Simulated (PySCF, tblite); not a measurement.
# CHClF2: bond homolysis

What do calculations give for the bond homolysis of CHClF2 (`FC(F)Cl`)?

Computed with tblite 0.8.0 and PySCF 2.14.0 and routines of our own; the level stands in each step. Atoms count from 0.

## Step 1: The starting structure

5 atoms, charge 0, multiplicity 1; geometry from: start built from the parent or by distance geometry.

## Step 2: Geometry optimisation with GFN2-xTB

The job: settings as JSON, then the geometry in Å.

```
{"job": {"kind": "relax", "xc": "GFN2-xTB", "basis": "xTB"}, "charge": 0, "multiplicity": 1}
F     -0.523400     1.154000    -0.549300
C     -0.122700     0.015500     0.039500
F     -0.700100    -1.103400    -0.491400
Cl     1.647500    -0.115700    -0.208600
H     -0.284000     0.055400     1.175400
```

On the command line:

```
$ OMP_NUM_THREADS=1 python redox_run.py task.json out
```

The driver reads the jobs from task.json and runs them one after another.

The log of the run:

```text
step      E/eV     max force
  0    -453.03276    1.477
  1    -453.10169    0.925
  2    -453.14553    0.518
  3    -453.15194    0.241
  4    -453.15648    0.129
  5    -453.15683    0.072
  6    -453.15702    0.011
  7    -453.15703    0.009
```

The steps of the relaxation:

```
step  energy from step 0 (eV)  largest force (eV/Å)
   0                   0.0000                1.4766
   1                  -0.0689                0.9254
   2                  -0.1128                0.5177
   3                  -0.1192                0.2414
   4                  -0.1237                0.1291
   5                  -0.1241                0.0717
   6                  -0.1243                0.0110
   7                  -0.1243                0.0090
```

Distances of close pairs at the start and the end, largest changes first:

```
  bond  before (Å)  after (Å)  change (Å)
 C1–H4       1.148      1.100      -0.048
 C1–F2       1.366      1.334      -0.032
C1–Cl3       1.792      1.778      -0.014
 F0–C1       1.343      1.334      -0.008
```

The final coordinates are the input of the step that follows.

## Step 3: Infrared spectrum with GFN2-xTB

The job: settings as JSON, then the geometry in Å.

```
{"job": {"kind": "ir", "xc": "GFN2-xTB", "basis": "xTB"}, "charge": 0, "multiplicity": 1}
F     -0.552493     1.105201    -0.540212
C     -0.084715     0.008978     0.059927
F     -0.707640    -1.040418    -0.479856
Cl     1.667843    -0.122529    -0.210661
H     -0.305752     0.054473     1.136432
```

The log of the run:

```text
mode    cm-1     km/mol
  1     321.4      0.77
  2     371.4     21.40
  3     530.1     14.13
  4     703.0     30.43
  5    1050.0    179.15
  6    1067.6    190.22
  7    1175.6     55.65
  8    1235.9     10.46
  9    2896.9      3.49
ZPE 55.937  H(298)-E 68.841  G(298)-E -15.778 kJ/mol  S 283.81 J/(mol K)
```

The strongest bands and the atoms that carry them (share of the mass-weighted mode):

```csv
cm⁻¹,km/mol,atoms
371,21.4,"Cl3 44 %, F0 27 %, F2 26 %"
530,14.1,"F2 36 %, F0 36 %, C1 21 %"
703,30.4,"C1 73 %, Cl3 15 %"
1050,179.2,"C1 58 %, F0 20 %, F2 20 %"
1068,190.2,"C1 60 %, F2 17 %, F0 17 %"
1176,55.6,H4 89 %
1236,10.5,H4 88 %
2897,3.5,H4 93 %
```

## Step 4: Optimising the geometry at PBE0-D3(BJ)/def2-SVP

The job: settings as JSON, then the geometry in Å.

```
{"job": {"xc": "PBE0", "basis": "def2-SVP", "d3": "d3bj", "grid": 1, "kind": "geom"}, "charge": 0, "multiplicity": 1}
F     -0.552493     1.105201    -0.540212
C     -0.084715     0.008978     0.059927
F     -0.707640    -1.040418    -0.479856
Cl     1.667843    -0.122529    -0.210661
H     -0.305752     0.054473     1.136432
```

The log of the run:

```text
step   0  E = -697.87549460  max force = 0.009127
step   1  E = -697.87559860  max force = 0.008463
step   2  E = -697.87576333  max force = 0.002511
step   3  E = -697.87579066  max force = 0.001138
step   4  E = -697.87579330  max force = 0.000257
optimisation converged
```

It took 10 s on 1 thread of Arm Neoverse N1, shared host.

Relaxation path:

| step | energy from step 0 (eV) | largest force component (eV/Å) |
| --- | --- | --- |
| 0 | 0.0000 | 0.4693 |
| 1 | -0.0028 | 0.4352 |
| 2 | -0.0073 | 0.1291 |
| 3 | -0.0081 | 0.0585 |
| 4 | -0.0081 | 0.0132 |

Close pairs (by a distance rule), those that changed most:

| bond | before (Å) | after (Å) | change (Å) |
| --- | --- | --- | --- |
| C1–Cl3 | 1.778 | 1.769 | -0.009 |
| C1–F2 | 1.334 | 1.328 | -0.006 |
| F0–C1 | 1.334 | 1.329 | -0.006 |
| C1–H4 | 1.100 | 1.101 | +0.001 |

The end geometry stands in the next job.

```
                         at the end point                 value
  point group (found at 0.08 Å tolerance)                    Cs
rotational constants (GHz, main isotopes)  10.344, 4.844, 3.510
                        dipole moment (D)                  1.43
```

## Step 5: Harmonic vibrations (CHClF2): PBE0-D3(BJ)/def2-SVP

The job: settings as JSON, then the geometry in Å.

```
{"job": {"xc": "PBE0", "basis": "def2-SVP", "d3": "d3bj", "grid": 2, "kind": "hessian"}, "charge": 0, "multiplicity": 1}
F     -0.920391     0.511716    -0.845907
C     -0.084492    -0.069454     0.008036
F      0.457207    -1.128857    -0.582174
Cl     1.188175     1.069480     0.469860
H     -0.625478    -0.378309     0.915915
```

The log of the run:

```text
coarse grid: 5504 points
cycle   1  E = -697.6947509501  dE =  5.311e-01  |g| = 7.472e-01  |ddm| = 2.205e+00
cycle   2  E = -697.5766370033  dE =  1.181e-01  |g| = 1.123e+00  |ddm| = 1.241e+00
cycle   3  E = -697.8001364172  dE = -2.235e-01  |g| = 2.468e-02  |ddm| = 7.518e-01
cycle   4  E = -697.8002396651  dE = -1.032e-04  |g| = 1.117e-02  |ddm| = 3.380e-02
cycle   5  E = -697.8002643158  dE = -2.465e-05  |g| = 3.506e-03  |ddm| = 1.514e-02
cycle   6  E = -697.8002671054  dE = -2.790e-06  |g| = 7.581e-04  |ddm| = 4.102e-03
final grid: 51536 points
cycle   7  E = -697.8757740026  dE = -1.248e-05  |g| = 4.497e-03  |ddm| = 9.889e-03
cycle   8  E = -697.8757714589  dE =  2.544e-06  |g| = 6.100e-03  |ddm| = 7.237e-03
cycle   9  E = -697.8757777058  dE = -6.247e-06  |g| = 3.216e-04  |ddm| = 3.845e-03
cycle  10  E = -697.8757777297  dE = -2.391e-08  |g| = 6.103e-05  |ddm| = 4.889e-04
cycle  11  E = -697.8757777305  dE = -7.403e-10  |g| = 3.211e-05  |ddm| = 1.034e-04
cycle  12  E = -697.8757777307  dE = -2.362e-10  |g| = 3.851e-06  |ddm| = 3.233e-05
cycle  13  E = -697.8757777307  dE = -2.842e-12  |g| = 8.373e-07  |ddm| = 3.217e-06
converged SCF energy = -697.8757777307

mode    cm-1
  1     372.3
  2     419.9
  3     616.0
  4     821.5
  5    1174.7
  6    1210.4
  7    1328.1
  8    1399.5
  9    3144.4
ZPE 62.725  H(298)-E 75.013  G(298)-E -8.590 kJ/mol  S 280.41 J/(mol K)
```

Wall time 38 s (1 thread of Arm Neoverse N1, shared host); peak memory 0.89 GiB.

Zero-point energy 62.73 kJ/mol (xTB gave 55.94).

## Step 6: Single point (CHClF₂): M06-2X/def2-TZVP

Geometry: PBE0-D3(BJ)/def2-SVP.

The job: settings as JSON, then the geometry in Å.

```
{"job": {"kind": "sp", "xc": "M06-2X", "basis": "def2-TZVP", "grid": 3}, "charge": 0, "multiplicity": 1}
F     -0.920391     0.511716    -0.845907
C     -0.084492    -0.069454     0.008036
F      0.457207    -1.128857    -0.582174
Cl     1.188175     1.069480     0.469860
H     -0.625478    -0.378309     0.915915
```

The log of the run:

```text
coarse grid: 24568 points
cycle   1  E = -698.4902919318  dE =  6.199e-01  |g| = 7.698e-01  |ddm| = 1.672e+00
cycle   2  E = -698.4459134828  dE =  4.438e-02  |g| = 9.862e-01  |ddm| = 8.270e-01
cycle   3  E = -698.6066070409  dE = -1.607e-01  |g| = 3.566e-02  |ddm| = 4.182e-01
cycle   4  E = -698.6068419458  dE = -2.349e-04  |g| = 1.883e-02  |ddm| = 3.120e-02
cycle   5  E = -698.6069015417  dE = -5.960e-05  |g| = 5.856e-03  |ddm| = 1.465e-02
cycle   6  E = -698.6069087472  dE = -7.205e-06  |g| = 1.086e-03  |ddm| = 4.614e-03
final grid: 71336 points
cycle   7  E = -698.6080775038  dE = -9.824e-06  |g| = 2.532e-03  |ddm| = 1.076e-02
cycle   8  E = -698.6080780900  dE = -5.862e-07  |g| = 1.643e-03  |ddm| = 2.543e-03
cycle   9  E = -698.6080784806  dE = -3.906e-07  |g| = 2.535e-04  |ddm| = 1.041e-03
cycle  10  E = -698.6080784916  dE = -1.097e-08  |g| = 1.066e-04  |ddm| = 2.072e-04
cycle  11  E = -698.6080784940  dE = -2.431e-09  |g| = 2.327e-05  |ddm| = 9.457e-05
converged SCF energy = -698.6080784940
```

It took 12 s on 1 thread of Arm Neoverse N1, shared host.

The fields below are evaluated on a grid from the run's orbitals.

Frontier orbitals at M06-2X/def2-TZVP, with the share of their density that lies nearest to each atom:

| orbital | energy (eV) | lies on |
| --- | --- | --- |
| HOMO | -10.99 | Cl3 88 %; H4 6 % |
| LUMO | 1.46 | Cl3 44 %; C1 28 %; H4 21 % |

ELF in a plane through or near 2 of the atoms.

Ten even steps from ' ' (0.00) to '@' (0.89):
```
                                                        
                                                        
                                                        
                            ......                      
              ....      ..--++****==::                  
          ..--==++--    ..**%%@@%%##++::                
        ::++##%%%%##==  ..##@@##++@@%%++::              
        --**%%@@@@@@##....**%%==##@@%%++::              
        ==##@@@@@@%%%%==::==##%%%%%%**--..              
      ..++##%%==::--**%%**++====--..                    
      ..++##@@==::::**%%**======--..                    
        ==##@@@@@@%%%%==::==##%%%%%%**--..              
        --**%%@@@@@@##....**%%====@@%%++::              
        ::==##%%%%##==  ::##@@##++@@%%++::              
          ..--====--    ..**%%@@%%##++::                
              ....      ..==******==::                  
                            ......                      
                                                        
                                                        
                                                        
```
The map spans 8.5 Å across and 7.4 Å up, centred on the molecule. Atoms in the plane (x, y in Å): F0 (0.6, 1.1), F2 (0.6, -1.1).

On the surface of density 0.002 e/bohr³ the electrostatic potential runs from -0.43 V near F2 to 1.77 V near H4.

## Step 7: Optimising the geometry with GFN2-xTB

This step treats CClF2 radical, labelled `F[C](F)Cl` (the label fixes atoms and charge, not where charge and spin sit).

The job: settings as JSON, then the geometry in Å.

```
{"job": {"kind": "relax", "xc": "GFN2-xTB", "basis": "xTB"}, "charge": 0, "multiplicity": 2}
F     -0.904100     0.505600    -0.851200
C     -0.095200    -0.060800    -0.015000
F      0.474700    -1.136500    -0.579000
Cl     1.185700     1.084100     0.449300
```

The log of the run:

```text
step      E/eV     max force
  0    -437.16742    2.267
  1    -437.24274    1.274
  2    -437.28327    0.717
  3    -437.29616    0.457
  4    -437.30389    0.275
  5    -437.30572    0.106
  6    -437.30601    0.033
  7    -437.30604    0.010
```

The steps of the relaxation:

```
step  energy from step 0 (eV)  largest force (eV/Å)
   0                   0.0000                2.2667
   1                  -0.0753                1.2735
   2                  -0.1159                0.7170
   3                  -0.1287                0.4569
   4                  -0.1365                0.2749
   5                  -0.1383                0.1058
   6                  -0.1386                0.0335
   7                  -0.1386                0.0100
```

Distances of close pairs at the start and the end, largest changes first:

```
  bond  before (Å)  after (Å)  change (Å)
C1–Cl3       1.780      1.699      -0.081
 F0–C1       1.294      1.332      +0.038
 C1–F2       1.342      1.332      -0.010
```

The end geometry stands in the next job.

## Step 8: Harmonic vibrations with GFN2-xTB

The job: settings as JSON, then the geometry in Å.

```
{"job": {"kind": "ir", "xc": "GFN2-xTB", "basis": "xTB"}, "charge": 0, "multiplicity": 2}
F     -0.947115     0.490818    -0.854610
C     -0.010606    -0.016919    -0.054982
F      0.445551    -1.158547    -0.567941
Cl     1.173138     1.077079     0.481639
```

The log of the run:

```text
mode    cm-1     km/mol
  1     324.2      0.47
  2     382.2     20.18
  3     466.8      5.07
  4     699.7      5.75
  5    1093.6    245.02
  6    1144.3    206.58
ZPE 24.587  H(298)-E 37.462  G(298)-E -48.732 kJ/mol  S 289.10 J/(mol K)
```

The strongest bands and the atoms that carry them (share of the mass-weighted mode):

| cm⁻¹ | km/mol | atoms |
| --- | --- | --- |
| 324 | 0.5 | F2 34 %, F0 33 %, Cl3 20 %, C1 13 % |
| 382 | 20.2 | Cl3 37 %, F0 27 %, F2 27 % |
| 467 | 5.1 | C1 46 %, F0 26 %, F2 26 % |
| 700 | 5.8 | C1 52 %, Cl3 23 %, F2 13 %, F0 13 % |
| 1094 | 245.0 | C1 62 %, F2 19 %, F0 19 % |
| 1144 | 206.6 | C1 69 %, F0 16 %, F2 15 % |

## Step 9: Geometry optimisation at PBE0-D3(BJ)/def2-SVP

This step treats CClF2 radical, labelled `F[C](F)Cl` (the label fixes atoms and charge, not where charge and spin sit).

The job: settings as JSON, then the geometry in Å.

```
{"job": {"xc": "PBE0", "basis": "def2-SVP", "d3": "d3bj", "grid": 1, "kind": "geom"}, "charge": 0, "multiplicity": 2}
F     -0.947115     0.490818    -0.854610
C     -0.010606    -0.016919    -0.054982
F      0.445551    -1.158547    -0.567941
Cl     1.173138     1.077079     0.481639
```

The log of the run:

```text
step   0  E = -697.21015805  max force = 0.018081
step   1  E = -697.20297332  max force = 0.039253
step   2  E = -697.20858757  max force = 0.030363
step   3  E = -697.21029151  max force = 0.016449
step   4  E = -697.21139899  max force = 0.001993
step   5  E = -697.21141438  max force = 0.000465
step   6  E = -697.21141511  max force = 0.000240
optimisation converged
```

Run time: 19 s. Hardware: 1 thread of Arm Neoverse N1, shared host.

Relaxation path: (the energy doesn't fall at every step)

| step | energy from step 0 (eV) | largest force component (eV/Å) |
| --- | --- | --- |
| 0 | 0.0000 | 0.9298 |
| 1 | 0.1955 | 2.0185 |
| 2 | 0.0427 | 1.5613 |
| 3 | -0.0036 | 0.8458 |
| 4 | -0.0338 | 0.1025 |
| 5 | -0.0342 | 0.0239 |
| 6 | -0.0342 | 0.0123 |

Distances of close pairs at the start and the end, largest changes first:

| bond | before (Å) | after (Å) | change (Å) |
| --- | --- | --- | --- |
| C1–Cl3 | 1.699 | 1.729 | +0.031 |
| C1–F2 | 1.332 | 1.311 | -0.021 |
| F0–C1 | 1.332 | 1.311 | -0.021 |

The final coordinates are the input of the step that follows.

| at the end point | value |
| --- | --- |
| point group (found at 0.08 Å tolerance) | Cs |
| rotational constants (GHz, main isotopes) | 11.039, 4.961, 3.495 |
| dipole moment (D) | 0.24 |
| ⟨S²⟩ | 0.752 |

## Step 10: Harmonic vibrations (CClF2 radical): PBE0-D3(BJ)/def2-SVP

The job: settings as JSON, then the geometry in Å.

```
{"job": {"xc": "PBE0", "basis": "def2-SVP", "d3": "d3bj", "grid": 2, "kind": "hessian"}, "charge": 0, "multiplicity": 2}
F      0.197487    -0.996736    -0.969779
C     -0.105220    -0.017677    -0.152114
F      0.532419    -0.147015     0.985964
Cl     0.036691     1.553688    -0.860439
```

The log of the run:

```text
coarse grid: 4888 points
cycle   1  E = -697.0371049746  dE =  6.000e-01  |g| = 5.019e-01  |ddm| = 1.678e+00
cycle   2  E = -696.9187353153  dE =  1.184e-01  |g| = 7.724e-01  |ddm| = 8.704e-01
cycle   3  E = -697.1355897330  dE = -2.169e-01  |g| = 2.786e-02  |ddm| = 5.230e-01
cycle   4  E = -697.1359573629  dE = -3.676e-04  |g| = 1.156e-02  |ddm| = 3.306e-02
cycle   5  E = -697.1360266956  dE = -6.933e-05  |g| = 5.811e-03  |ddm| = 2.323e-02
cycle   6  E = -697.1360459408  dE = -1.925e-05  |g| = 1.513e-03  |ddm| = 7.778e-03
cycle   7  E = -697.1360482278  dE = -2.287e-06  |g| = 3.986e-04  |ddm| = 3.447e-03
final grid: 46168 points
cycle   8  E = -697.2114090968  dE = -1.214e-05  |g| = 2.115e-03  |ddm| = 5.515e-03
cycle   9  E = -697.2114078246  dE =  1.272e-06  |g| = 2.957e-03  |ddm| = 3.570e-03
cycle  10  E = -697.2114108122  dE = -2.988e-06  |g| = 1.740e-04  |ddm| = 1.883e-03
cycle  11  E = -697.2114108256  dE = -1.334e-08  |g| = 4.534e-05  |ddm| = 2.436e-04
cycle  12  E = -697.2114108269  dE = -1.366e-09  |g| = 2.674e-05  |ddm| = 8.002e-05
cycle  13  E = -697.2114108273  dE = -4.006e-10  |g| = 9.596e-06  |ddm| = 3.852e-05
cycle  14  E = -697.2114108274  dE = -6.867e-11  |g| = 3.258e-06  |ddm| = 1.667e-05
converged SCF energy = -697.2114108274

mode    cm-1
  1     373.0
  2     435.0
  3     609.4
  4     792.5
  5    1223.9
  6    1312.1
ZPE 28.387  H(298)-E 40.599  G(298)-E -44.470 kJ/mol  S 285.32 J/(mol K)
```

It took 50 s on 1 thread of Arm Neoverse N1, shared host; peak memory 0.87 GiB.

Zero-point energy 28.39 kJ/mol (xTB gave 24.59).

## Step 11: Single point (CClF2 radical): M06-2X/def2-TZVP

Geometry: PBE0-D3(BJ)/def2-SVP.

The job: settings as JSON, then the geometry in Å.

```
{"job": {"kind": "sp", "xc": "M06-2X", "basis": "def2-TZVP", "grid": 3}, "charge": 0, "multiplicity": 2}
F      0.197487    -0.996736    -0.969779
C     -0.105220    -0.017677    -0.152114
F      0.532419    -0.147015     0.985964
Cl     0.036691     1.553688    -0.860439
```

The log of the run:

```text
coarse grid: 22096 points
cycle   1  E = -697.8235940234  dE =  6.861e-01  |g| = 5.237e-01  |ddm| = 1.433e+00
cycle   2  E = -697.7800361382  dE =  4.356e-02  |g| = 6.780e-01  |ddm| = 7.546e-01
cycle   3  E = -697.9368717625  dE = -1.568e-01  |g| = 3.686e-02  |ddm| = 3.159e-01
cycle   4  E = -697.9378361643  dE = -9.644e-04  |g| = 1.733e-02  |ddm| = 5.136e-02
cycle   5  E = -697.9381222587  dE = -2.861e-04  |g| = 8.307e-03  |ddm| = 3.629e-02
cycle   6  E = -697.9381929642  dE = -7.071e-05  |g| = 3.466e-03  |ddm| = 1.487e-02
cycle   7  E = -697.9382106490  dE = -1.768e-05  |g| = 7.760e-04  |ddm| = 9.427e-03
cycle   8  E = -697.9382117487  dE = -1.100e-06  |g| = 2.604e-04  |ddm| = 1.876e-03
final grid: 61528 points
cycle   9  E = -697.9395985549  dE = -6.651e-06  |g| = 1.793e-03  |ddm| = 6.757e-03
cycle  10  E = -697.9395990090  dE = -4.541e-07  |g| = 1.252e-03  |ddm| = 1.748e-03
cycle  11  E = -697.9395993830  dE = -3.740e-07  |g| = 2.764e-04  |ddm| = 6.889e-04
cycle  12  E = -697.9395994091  dE = -2.607e-08  |g| = 6.019e-05  |ddm| = 1.566e-04
cycle  13  E = -697.9395994131  dE = -4.076e-09  |g| = 2.030e-05  |ddm| = 8.132e-05
converged SCF energy = -697.9395994131
```

It took 17 s on 1 thread of Arm Neoverse N1, shared host.

## Step 12: Bond homolysis: M06-2X/def2-TZVP

This step combines the energies above: geometries from PBE0-D3(BJ)/def2-SVP, zero-point and thermal terms from PBE0-D3(BJ)/def2-SVP.

The job: settings as JSON, then the geometry in Å.

```
{"job": {"kind": "bd", "cap": 8, "geom": {"xc": "PBE0", "basis": "def2-SVP", "d3": "d3bj", "grid": 1}, "hess": 1, "level": {"xc": "M06-2X", "basis": "def2-TZVP", "grid": 3}}, "charge": 0, "multiplicity": 1}
F     -0.920391     0.511716    -0.845907
C     -0.084492    -0.069454     0.008036
F      0.457207    -1.128857    -0.582174
Cl     1.188175     1.069480     0.469860
H     -0.625478    -0.378309     0.915915
```

Output (the driver's rows laid out field by field):

```text
homolysis bond by bond, M06-2X/def2-TZVP // PBE0-D3(BJ)/def2-SVP

row 1
  atoms                   1 3
  elements                C Cl
  length                  1.7692
  fragments               formula CHF2, charge 0, multiplicity 2, smiles F[CH]F, kept yes, pieces 1, point_group Cs, largest_spin C 0.868; formula Cl, charge 0, multiplicity 2, smiles [Cl], kept yes, pieces 1
  electronic              369.17
  zero_kelvin             357.67
  enthalpy                362.17
  free_energy             319.4

row 2
  atoms                   1 4
  elements                C H
  length                  1.101
  fragments               formula CClF2, charge 0, multiplicity 2, smiles F[C](F)Cl, kept yes, pieces 1, point_group Cs, largest_spin C 0.79; formula H, charge 0, multiplicity 2, smiles [H], kept yes, pieces 1
  electronic              447.2
  zero_kelvin             412.87
  enthalpy                418.99
  free_energy             383.32

row 3
  atoms                   0 1
  elements                F C
  length                  1.3288
  fragments               formula F, charge 0, multiplicity 2, smiles [F], kept yes, pieces 1; formula CHClF, charge 0, multiplicity 2, smiles F[CH]Cl, kept yes, pieces 1, point_group C1, largest_spin C 0.878
  electronic              507.63
  zero_kelvin             491.3
  enthalpy                496.4
  free_energy             452.32
```

Run time: 4.2 min. Hardware: 1 thread of Arm Neoverse N1, shared host.

Some single points behind these values are not shown above.

Dissociation energies (kJ/mol, gas phase, 298 K for the thermal columns):

| bond | fragments | electronic | enthalpy | free energy |
| --- | --- | --- | --- | --- |
| C1–Cl3 | F[CH]F + [Cl] | 369.2 | 362.2 | 319.4 |
| C1–H4 | F[C](F)Cl + [H] | 447.2 | 419.0 | 383.3 |
| F0–C1 | [F] + F[CH]Cl | 507.6 | 496.4 | 452.3 |

## Step 13: What came out

| quantity | value |
| --- | --- |
| strongest single infrared mode (GFN2-xTB) | 1068 cm⁻¹, 190 km/mol |
| zero-point energy (GFN2-xTB) | 13.4 kcal/mol |
| point group | Cs |
| rotational constants (main isotopes) | 10.34, 4.84, 3.51 GHz |
| surface potential, least and greatest | -0.43 V and 1.77 V |
| bond enthalpy (ΔH), C1–Cl3 (M06-2X/def2-TZVP) | 362.2 kJ/mol |
| bond enthalpy (ΔH), C1–H4 (M06-2X/def2-TZVP) | 419.0 kJ/mol |
| bond enthalpy (ΔH), F0–C1 (M06-2X/def2-TZVP) | 496.4 kJ/mol |

In words: All 9 modes are real, so the xTB geometry is a minimum. The strongest single mode, at 1068 cm⁻¹, moves mainly C1. GFN2-xTB is a fitted tight-binding method: band positions and strengths are rough. Its intensities can rank the bands wrongly. Relaxing lowered the energy by 0.008 eV in 4 steps; the close pair that moved most is C1–Cl3, from 1.778 to 1.769 Å (PBE0/def2-SVP). At M06-2X/def2-TZVP the bond enthalpy (ΔH) runs from 362.2 kJ/mol (C1–Cl3) to 496.4 kJ/mol (F0–C1).
